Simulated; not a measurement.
Two isomers of C3H6ClF: A = `CC(C)(F)Cl`, B = `CCC(F)Cl`.

Isolated molecules relaxed with PBE0-D4/def2-TZVP; ΔE leaves out vibrations. CCSD(T)/CBS adds triple-zeta CCSD(T) − MP2 to the extrapolated MP2 energy (def2 sets, frozen cores). DFT in def2-TZVPP. One conformer a species, not always the lowest.

A:

Z-matrix (Å, degrees):
```
C
C 1 1.506
H 1 1.090 2 110.0
H 1 1.090 2 110.4 3 -120.5
H 1 1.092 2 109.0 3 119.7
C 2 1.506 1 114.9 3 -178.9
F 2 1.372 1 108.5 3 -57.4
Cl 2 1.802 1 109.1 3 58.3
H 6 1.089 2 110.0 1 178.9
H 6 1.090 2 110.4 1 -60.6
H 6 1.092 2 109.0 1 59.3
```

B:

```xyz
11

C    -0.973   -0.895   -0.221
C     0.332   -0.359    0.345
C     0.609    1.046   -0.118
F    -0.373    1.890    0.308
Cl    2.167    1.634    0.513
H    -1.820   -0.281    0.091
H    -0.955   -0.915   -1.314
H    -1.148   -1.914    0.126
H     1.174   -0.983    0.038
H     0.314   -0.355    1.438
H     0.672    1.132   -1.205
```

(1) Which isomer does CCSD(T)/CBS put lower? Give the gap. (Estimate.)

(2) Give E(B) − E(A) in kJ/mol with HF/def2-TZVPP, CCSD/def2-TZVPP, r2SCAN-D4, LDA (SPW92), PBE0-D4, CCSD(T)/def2-SVP, PBE-D4. (Estimate.)

(3) Does the order hold for the free energy at 298.15 K (harmonic terms from PBE0-D4)? (An estimate is asked.)

Largest T1 diagnostic: 0.010.

Results:

(1) Computed: A, by 21.8 kJ/mol.

(2) Computed: HF/def2-TZVPP 16.5, CCSD/def2-TZVPP 19.3, r2SCAN-D4 23.2, LDA (SPW92) 23.3, PBE0-D4 19.4, CCSD(T)/def2-SVP 23.0, PBE-D4 19.4. None reverses the order clearly.

(3) Computed: Yes: G(B) − G(A) = +23.2 kJ/mol, for one conformer each.

In def2-TZVPP, CCSD(T) changes the Hartree–Fock value by +3.9 kJ/mol (the triples alone add +1.1 kJ/mol) and MP2 changes it by +5.5 kJ/mol. Leaving LDA and LC-ωPBE aside and taking each functional with its dispersion term where it has one, the values, not all of them listed here, spread over 4.7 kJ/mol, from HSE06-D4 to B97M-V. LDA lies +5.3 kJ/mol from PBE without D4.

Wall times of runs on species here (11 atoms): PBE-D4/def2-TZVPP single point (2 runs), 2.5 to 3.8 s each; PBE0-D4/def2-TZVPP single point (2 runs), 2.9 to 4.7 s each; r2SCAN-D4/def2-TZVPP single point (2 runs), 4.8 to 7.5 s each; B97M-V/def2-TZVPP single point (2 runs), 9.5 to 15 s each; PBE0-D4/def2-TZVP relaxation (2 runs), 21 to 34 s each; CCSD(T)/def2-TZVPP single point (2 runs), 2.8 to 4.4 min each. They ran on 4 threads of Arm Neoverse N1 or Arm Neoverse V1. The hosts were shared, so the times are rough. The program was a development build.
